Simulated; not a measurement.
Breaking the C1–F2 bond in CF (multiplicity 2 held). Energies count from the point at 1.275 Å.


Restricted levels (R-, RO-) in cc, def2 and unpolarised 6-31G sets keep to the state of the molecule at rest. U- levels take the lowest unrestricted solution at each point, which mixes spins at long bonds. Active spaces are followed from rest. Levels need not reach the same state.

Frozen-core correlation.

Codes used: unnamed code (Gaussian basis) for Hartree–Fock, density functionals and correlated methods. Each number belongs to the level named beside it.

Energies in kcal/mol.

```
R (Å)  RO-B3LYP/cc-pVTZ  RO-SCS-MP2/cc-pVTZ  U-CCSD/cc-pVTZ  CASSCF(11,8)/cc-pVTZ  SC-NEVPT2 on CASSCF(11,8)/cc-pVTZ  FIC-MRCISD+Q on CASSCF(11,8)/cc-pVTZ
-----  ----------------  ------------------  --------------  --------------------  ---------------------------------  ------------------------------------
1.020              67.2                68.6            68.4                  68.6                               70.3                                  69.7
1.148              11.9                12.0            11.9                  11.9                               13.0                                  12.6
1.275               0.0                 0.0             0.0                   0.0                                0.0                                   0.0
1.403               6.5                 7.0             7.2                   7.2                                6.2                                   6.4
1.531              20.2                21.4            22.1                  21.9                               19.9                                  20.2
1.722              44.5                47.0            48.2                  47.4                               42.6                                  44.3
1.913              68.4                72.1            73.0                  70.6                               64.6                                  67.1
2.232             102.0               107.8           104.5                  98.2                               97.2                                  97.7
2.551             127.0               134.7           117.4                 111.2                              116.2                                 115.5
2.934             147.2               156.4           121.4                 115.4                              124.1                                 123.2
3.444             163.2               170.1           122.6                 116.5                              125.9                                 125.1
4.081             173.5               168.0           122.8                 116.8                              126.2                                 125.5
5.102             180.4               140.1           123.0                 116.9                              126.2                                 125.7
```

Doubts at one or more of the structures used: a restricted determinant that unrestricted orbitals would lower (RO-B3LYP/cc-pVTZ, RO-SCS-MP2/cc-pVTZ); a spin-contaminated determinant (U-CCSD/cc-pVTZ); T1 above 0.05 (U-CCSD/cc-pVTZ); the program's own flag: large difference (U-CCSD/cc-pVTZ).

The program is an electronic-structure code.
